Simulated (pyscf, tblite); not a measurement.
**Routes from `[CH2][CH3]` [doublet] + `[ClH]`**

Candidate steps break at most two bonds and form at most two. Each was searched with GFN2-xTB (tblite) first. Optimised with ωB97X-D3(BJ)/def2-SVP in PySCF. MP2 and CC: frozen core, UHF for open shells. ΔMP2 is the change of the MP2 total energy from the triple- to the quadruple-zeta basis. Energies: CCSD(T)/def2-TZVPP + ΔMP2(QZVPP), eV, from the separated reactants, doublet surface; ΔG‡ with ideal gas, 1 atm, RRHO with modes under 100 cm⁻¹ raised to 100, one conformer, R ln 2 for chiral ones without a mode under 150 cm⁻¹.

| products | type | ΔE‡ | ΔE | ΔG‡ 298 K | ΔG‡ 900 K | ν‡ (cm⁻¹) |
|---|---|---|---|---|---|---|
| H₃C–CH₃ + Cl• | hydrogen abstraction | 0.02 | -0.10 | 0.41 | 1.28 | 865i |
| H₃C–CH₂–Cl + H• | atom transfer | 1.25 | +0.83 | 1.64 | 2.53 | 1140i |

Row 1: On the reactant side the descent ends in a complex, 0.18 eV under the separated species and 0.08 eV under the saddle at ωB97X-D3(BJ)/def2-TZVP. 

Candidates for which no direct saddle was found, with how the search ended (this doesn't prove that none exists):
- H₃C–Cl + H + CH₂: search ended on a saddle between other species

Plain bond fissions and candidates not yet searched are not listed, and one of them may be faster. Each barrier is that of the saddle found; lower ones may exist. The CCSD(T) − MP2 part came from the unnamed code, without density fitting, on the same reference. Left out: orbital degeneracy and the spin-orbit lowering of Cl.
